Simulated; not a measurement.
Job for the program: U-CCSD(T)/aug-cc-pV(Q+d)Z on S2, 2S+1 = 3, a spin state set in the input, which need not be the lowest, a point of a bond scan (R = 1.894 Å). Files ending in .json are basis or fitting sets from the Basis Set Exchange.

Input:
```yaml
crystal:
  periodic: [false, false, false]
  atoms:
    - {symbol: S, position_ang: [0.00000000, 0.00000000, 0.00000000]}
    - {symbol: S, position_ang: [0.00000000, 0.00000000, 1.89400200]}
basis:
  gaussian:
    orbitals: aug-cc-pV_Q+d_Z.json
    pivot_positions_ang: [[0.00000000, 0.00000000, 0.00000000], [0.00000000, 0.00000000, 1.89400200]]
magnetization: {spin_polarized: true, initial_magnetization: 2}
correlation: {method: ccsd_t, electrons: outside_noble_gas}
output: {orbitals: {seedname: ./end}}
```

Task: Predict the final total energy.

Result: -795.4974 hartree (reference determinant -795.1081, T1 diagnostic 0.019).

Task: How many basis functions does it have, and what does it roughly cost on one machine?

Result: 178 functions; around 60 core-seconds (rough).
